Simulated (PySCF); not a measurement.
# How the method moves the HOMO and LUMO of `Cn1cccc1`

Compound: C5H7N.
Z-matrix (Å and degrees, PBE0-D3(BJ)/def2-SVP geometry), rows numbered from 1:
```
C 
N   1  1.4387
C   2  1.3685  1  125.29
C   3  1.3793  2  108.38  1  -175.68
C   4  1.4205  3  107.08  2     0.27
C   2  1.3685  1  125.43  3  -174.45
H   1  1.0984  2  109.71  3  -156.68
H   1  1.1027  2  111.91  3    82.87
H   1  1.0992  2  110.04  3   -37.91
H   3  1.0884  2  120.76  1     4.57
H   4  1.0883  3  125.88  2  -179.01
H   5  1.0883  4  127.09  3  -179.32
H   6  1.0884  2  120.75  1    -4.55
```

Basis pcSseg-1 throughout (PySCF), one geometry. Geometry: PBE0-D3(BJ)/def2-SVP; no solvent, vibrations or thermal averaging.

Question: How do the orbital energies, the gap and the dipole change with the method?

Answer: 
```csv
method,kind,HOMO (eV),LUMO (eV),gap (eV),μ (D),SCF cycles
B97-D,GGA,-4.92,0.10,5.02,2.22,14
KT3,GGA,-4.97,0.06,5.02,2.17,14
KT2,GGA,-4.99,0.05,5.04,2.20,15
B3LYP,global hybrid,-5.80,0.73,6.53,2.23,14
PBE0,global hybrid,-6.02,0.97,6.99,2.28,13
mPW1PW91,global hybrid,-6.04,0.94,6.99,2.27,13
```

The HOMO spans 1.12 eV, from B97-D down to mPW1PW91, and the gap runs from 5.02 eV (B97-D) to 6.99 eV (PBE0). Over the methods B97-D (0 %), KT3 (0 %), KT2 (0 %), B3LYP (20 %), PBE0 (25 %), mPW1PW91 (25 %), a straight line through the gap against the share of exact exchange rises by 0.78 eV for each 10 % (correlation coefficient 1.000). The dipole ranges from 2.17 D (KT3) to 2.28 D (PBE0). This basis has no diffuse functions.

Wall-clock times with 13 atoms in the input: mPW1PW91/pcSseg-1 NMR shielding, 8.4 s; PBE0/pcSseg-1 NMR shielding, 8.5 s; B3LYP/pcSseg-1 NMR shielding, 8.6 s; KT3/pcSseg-1 NMR shielding, 13 s; B97-D/pcSseg-1 NMR shielding, 13 s; KT2/pcSseg-1 NMR shielding, 14 s. They ran on one thread of Arm Neoverse V2. Each time covers all that its run computed. The hosts were shared, so the times are rough.
